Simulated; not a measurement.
## One elementary step

Start structure (C3H7N, closed shell), relaxed at PBE0-D4/def2-TZVP:

```
11
angstrom
H 1.7210 -1.2514 0.6497
C 1.2493 -0.2755 0.5512
C -0.0939 -0.4148 -0.0958
C -0.8602 0.8612 -0.2954
N -0.4986 -1.5689 -0.4301
H 1.1533 0.1836 1.5399
H 1.8939 0.3821 -0.0402
H -1.8266 0.6799 -0.7678
H -1.0253 1.3622 0.6632
H -0.2889 1.5565 -0.9178
H -1.4241 -1.5150 -0.8569
```

The step: C₃H₇N (CC(C)=N) → C₃H₇N (C=C(C)N); bonds formed: H1–N5; bonds broken: H1–C2. Basis: def2-TZVPP and def2-QZVPP; cores frozen in the correlated methods. Extrapolation: Hartree–Fock as exp(−7.88 √X), correlation as X^−2.97. Energies below are by CCSD(T) at an estimated basis limit (MP2 extrapolated from triple and quadruple zeta, plus CCSD(T) − MP2 in triple zeta).

**Question.** What are the electronic barrier and the energy of the step, from the start structure to the end structure? (An estimate is asked for; the value comes from the calculation.)

**Answer.** Computed: Barrier 2.918 eV; step energy 0.162 eV (uphill); reverse barrier, their difference, 2.757 eV. Barrier and step energy count from the start structure, the reverse barrier from the end structure.

The saddle point: One imaginary mode of 1958i cm⁻¹.
| pair | start (Å) | saddle (Å) | end (Å) |
| --- | --- | --- | --- |
| H1–N5 | 2.49 | 1.28 | 1.01 |
| H1–C2 | 1.09 | 1.52 | 2.58 |

Zero-point energy (harmonic, PBE0-D4): ZPE is 2.634 eV at the start and 2.469 eV at the saddle, so the barrier goes from 2.918 to 2.753 eV.

First-order rate constant out of the start structure at 298 K by transition-state theory, with harmonic vibrational free energies alone and no tunnelling: ΔA‡ = 2.765 eV, so k = (kB T/h) exp(−ΔA‡/kB T) ≈ 10^-34 s⁻¹ (an order of magnitude at best: rotation, the number of equivalent paths and anharmonicity are left out).

T1 diagnostic: at most 0.017.

For scale, one of the runs: CCSD(T)/def2-TZVPP, 222 basis functions, launched by `dft run in.yaml --threads 4 --pin off --events-out ev --progress --plain --max-ram 9574MiB`. Hardware: 4 CPU threads of a Oxide Virtual Turin-like, shared host. Wall time 43 s; peak host memory 3.7 GiB.
